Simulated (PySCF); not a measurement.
## Proton affinities (298 K, kJ/mol) at the best site tried

These are calculated values, ωB97X-D3(BJ)/def2-TZVP in PySCF (grid level 2) at geometries from PBE0-D3(BJ)/def2-SVP. Enthalpies at 298.15 K use unscaled PBE0-D3(BJ)/def2-SVP harmonic frequencies.

```jsonl
{"molecule": "disulfane, SS (H2S2)", "value": "739", "site or products": "S[SH2+]"}
{"molecule": "N#CO (CHNO)", "value": "775", "site or products": "[NH+]#CO"}
{"molecule": "O=[PH3] (H3OP)", "value": "834", "site or products": "[OH+]=[PH3]"}
{"molecule": "isoxazole, c1cnoc1 (C3H3NO)", "value": "861", "site or products": "c1c[nH+]oc1"}
{"molecule": "ch3c(S)och3, COC(C)=S (C3H6OS)", "value": "867", "site or products": "COC(C)=[SH+]"}
{"molecule": "dimethylamine, CNC (C2H7N)", "value": "938", "site or products": "C[NH2+]C"}
{"molecule": "diethylamine, CCNCC (C4H11N)", "value": "964", "site or products": "CC[NH2+]CC"}
```

Gas phase, one low conformer a species, no spin-orbit coupling; the best conformer of a species may have been missed, which can turn small differences round.

Time and hardware: 7 timed runs behind this (inputs of 4 to 16 atoms) needed 22 s to 14 min of wall time each (median 2.5 min), on one thread of Arm Neoverse V1 or Arm Neoverse V2. The hosts were shared, so the times are rough.
